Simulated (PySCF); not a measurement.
PySCF input (CCSD(T)/cc-pVDZ):

```python
from pyscf import gto, scf, mp, cc as ccmod

mol = gto.M(
    atom='''
    C    -0.00000000   -0.00000000   -0.16250200
    H     0.00000000    0.00000000    0.97501202
    ''',
    basis='cc-pvdz',
    charge=1,
    spin=0,
    verbose=4,
)

mf = scf.RHF(mol)
mf.conv_tol = 1e-10
mf.max_cycle = 100
mf.kernel()
mp2 = mp.MP2(mf, frozen=1).run()
cc = ccmod.CCSD(mf, frozen=1)
cc.max_cycle = 100
cc.kernel()
et = cc.ccsd_t()
print(f'E(CCSD(T)) = {cc.e_tot + et:.9f}')
```

Output:

```
PySCF version 2.14.0

[INPUT] verbose = 4
[INPUT] num. atoms = 2
[INPUT] num. electrons = 6
[INPUT] charge = 1
[INPUT] spin (= nelec alpha-beta = 2S) = 0
[INPUT] symmetry False subgroup None
[INPUT] Mole.unit = angstrom
[INPUT] Symbol           X                Y                Z      unit          X                Y                Z       unit  Magmom
[INPUT]  1 C      0.000000000000   0.000000000000  -0.162502000000 AA    0.000000000000   0.000000000000  -0.307084274694 Bohr   0.0
[INPUT]  2 H      0.000000000000   0.000000000000   0.975012020000 AA    0.000000000000   0.000000000000   1.842505685959 Bohr   0.0

nuclear repulsion = 2.7912300065717
number of shells = 8
number of NR pGTOs = 33
number of NR cGTOs = 19
basis = cc-pvdz
ecp = {}

******** <class 'pyscf.scf.hf.RHF'> ********
method = RHF
initial guess = minao
damping factor = 0
level_shift factor = 0
DIIS = <class 'pyscf.scf.diis.CDIIS'>
diis_start_cycle = 1
diis_space = 8
diis_damp = 0
SCF conv_tol = 1e-10
SCF conv_tol_grad = None
SCF max_cycles = 100
direct_scf = True
direct_scf_tol = 1e-13
Set gradient conv threshold to 1e-05
Initial guess from minao.
init E= -37.9108989204351
  HOMO = -0.26097609928294  LUMO = -0.0621167933292219  gap/eV = 5.41124
cycle= 1 E= -37.8101718664221  delta_E= 0.101  |g|= 0.456  |ddm|= 1.19
  HOMO = -0.944806294935467  LUMO = -0.447767948463572  gap/eV = 13.52510
cycle= 2 E= -37.8988004793091  delta_E= -0.0886  |g|= 0.0646  |ddm|= 0.723
  HOMO = -0.8732114659191  LUMO = -0.33331509680592  gap/eV = 14.69133
cycle= 3 E= -37.9004728724601  delta_E= -0.00167  |g|= 0.0175  |ddm|= 0.096
  HOMO = -0.873148668944419  LUMO = -0.330421798861451  gap/eV = 14.76835
cycle= 4 E= -37.9006651454815  delta_E= -0.000192  |g|= 0.00252  |ddm|= 0.0393
  HOMO = -0.873161215323746  LUMO = -0.33033349628167  gap/eV = 14.77109
cycle= 5 E= -37.9006696411441  delta_E= -4.5e-06  |g|= 0.000166  |ddm|= 0.0062
  HOMO = -0.873179999288861  LUMO = -0.330315018597363  gap/eV = 14.77211
cycle= 6 E= -37.9006696547077  delta_E= -1.36e-08  |g|= 1.51e-05  |ddm|= 0.000416
  HOMO = -0.873180516746755  LUMO = -0.330318152760714  gap/eV = 14.77204
cycle= 7 E= -37.9006696547901  delta_E= -8.24e-11  |g|= 1.41e-06  |ddm|= 3.76e-05
  HOMO = -0.873180269454623  LUMO = -0.330317772252133  gap/eV = 14.77204
Extra cycle  E= -37.900669654791  delta_E= -9.02e-13  |g|= 4.09e-07  |ddm|= 2.25e-06
converged SCF energy = -37.900669654791

******** <class 'pyscf.mp.mp2.RMP2'> ********
nocc = 2, nmo = 18
frozen orbitals 1
E(RMP2) = -37.9691922105949  E_corr = -0.0685225558038469
E(SCS-RMP2) = -37.9788358155509  E_corr = -0.0781661607598997
E_corr(same-spin) = -0.00468566100544224
E_corr(oppo-spin) = -0.0638368947984047

******** <class 'pyscf.cc.ccsd.CCSD'> ********
CC2 = 0
CCSD nocc = 2, nmo = 18
frozen orbitals 1
max_cycle = 100
direct = 0
conv_tol = 1e-07
conv_tol_normt = 1e-05
diis_space = 6
diis_start_cycle = 0
diis_start_energy_diff = 1e+09
Init t2, MP2 energy = -37.969192211019  E_corr(MP2) -0.0685225562279304
Init E_corr(CCSD) = -0.0685225562279892
cycle = 1  E_corr(CCSD) = -0.0869527353099845  dE = -0.0184301791  norm(t1,t2) = 0.0526116
cycle = 2  E_corr(CCSD) = -0.0934687129425441  dE = -0.00651597763  norm(t1,t2) = 0.0282295
cycle = 3  E_corr(CCSD) = -0.100006985759204  dE = -0.00653827282  norm(t1,t2) = 0.0170509
cycle = 4  E_corr(CCSD) = -0.0996724390004928  dE = 0.000334546759  norm(t1,t2) = 0.00418751
cycle = 5  E_corr(CCSD) = -0.099785702856358  dE = -0.000113263856  norm(t1,t2) = 0.00141126
cycle = 6  E_corr(CCSD) = -0.0997445908666666  dE = 4.11119897e-05  norm(t1,t2) = 0.000353339
cycle = 7  E_corr(CCSD) = -0.0997333842413232  dE = 1.12066253e-05  norm(t1,t2) = 8.60317e-05
cycle = 8  E_corr(CCSD) = -0.0997375213914069  dE = -4.13715008e-06  norm(t1,t2) = 1.6987e-05
cycle = 9  E_corr(CCSD) = -0.0997374476010641  dE = 7.37903428e-08  norm(t1,t2) = 3.24109e-06
CCSD converged
E(CCSD) = -38.00040710239211  E_corr = -0.09973744760106408
CCSD(T) correction = -0.00141739928049241
E(CCSD(T)) = -38.001824502
```
